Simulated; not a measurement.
C2H6, charge -1, doublet, at the geometry of the source list (a state made from the parent by changing its charge; the spin is typed, not shown lowest) (a gas-phase anion, which may not be bound at this level). Base run: CCSD(T)/pcseg-1.

Here is a job for the program.
Input:
```yaml
crystal:
  periodic: [false, false, false]
  atoms:
    - {symbol: C, position_ang: [-0.75270000, 0.10480000, -0.01340000]}
    - {symbol: C, position_ang: [0.75270000, -0.10480000, 0.01340000]}
    - {symbol: H, position_ang: [-1.21990000, -0.55900000, -0.73750000]}
    - {symbol: H, position_ang: [-0.99280000, 1.13000000, -0.28650000]}
    - {symbol: H, position_ang: [-1.18600000, -0.09780000, 0.96360000]}
    - {symbol: H, position_ang: [0.99280000, -1.13000000, 0.28650000]}
    - {symbol: H, position_ang: [1.21990000, 0.55900000, 0.73750000]}
    - {symbol: H, position_ang: [1.18600000, 0.09780000, -0.96360000]}
basis:
  gaussian:
    orbitals: pcseg-1.json
total_charge: -1
magnetization: {spin_polarized: true, initial_magnetization: 1}
correlation: {method: ccsd_t}
```
The basis file holds pcseg-1 in the JSON format of the Basis Set Exchange.

Q: The base was run again with changes. Order these runs by total energy, lowest first: method = bccd | method = mp2 | method = rpa | electrons = all.

A: method = rpa (ΔE vs base (mEh) -33.323), electrons = all (ΔE vs base (mEh) -5.746), method = bccd (ΔE vs base (mEh) 10.453), method = mp2 (ΔE vs base (mEh) 42.355)

A gas-phase anion may not be bound at this level; its values then depend on the basis.
